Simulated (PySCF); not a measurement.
Geometries of 2 isomers of C4H11P, from PBE0-D3(BJ)/def2-SVP geometry optimisation, gas phase in PySCF 2.14.0. One conformer each, no zero-point energy, no frequencies.

Question: Which is lower in electronic energy at this level?
A.
```xyz
16
angstrom
C      0.657    1.385    1.140
P      0.121    0.177    0.114
C      1.181   -0.566   -1.216
C     -1.328    0.731   -0.839
C     -0.373   -1.299    1.057
H      1.362    1.103    1.927
H      0.756    2.392    0.726
H      0.664   -1.348   -1.796
H      2.080   -0.995   -0.748
H      1.504    0.237   -1.895
H     -1.045    1.624   -1.415
H     -2.127    1.008   -0.139
H     -1.677   -0.046   -1.534
H     -0.698   -2.115    0.396
H      0.492   -1.640    1.646
H     -1.178   -1.023    1.751
```
B.
```xyz
16
angstrom
C      2.750    0.256   -0.472
C      1.393   -0.431   -0.435
P      0.165    0.477    0.631
C     -1.398   -0.426    0.170
C     -2.647    0.264    0.698
H      3.171    0.371    0.539
H      3.473   -0.318   -1.072
H      2.679    1.262   -0.916
H      0.991   -0.565   -1.453
H      1.492   -1.441   -0.001
H     -0.022    1.597   -0.242
H     -1.310   -1.436    0.606
H     -1.454   -0.560   -0.924
H     -2.612    0.377    1.792
H     -2.762    1.271    0.266
H     -3.554   -0.307    0.448
```

Answer: B. That is `CCPCC`, 27.3 kcal/mol below the other.

```tsv
SMILES	atoms numbered as above	E (Eh)	relative (kcal/mol)	relative (kJ/mol)	dipole (D)
CCPCC	[CH3:1][CH2:2][PH:3][CH2:4][CH3:5]	-499.86011	0.0	0.0	1.33
C=P(C)(C)C	[CH2:1]=[P:2]([CH3:3])([CH3:4])[CH3:5]	-499.81655	27.3	114.4	3.10
```

Of two timed runs behind this (PBE0-D3(BJ)/def2-SVP geometry optimisation; inputs of 16 atoms), the shorter needed 23 s of wall time and the longer 37 s, on one thread of Arm Neoverse V1 or Arm Neoverse V2. The hosts were shared, so the times are rough.
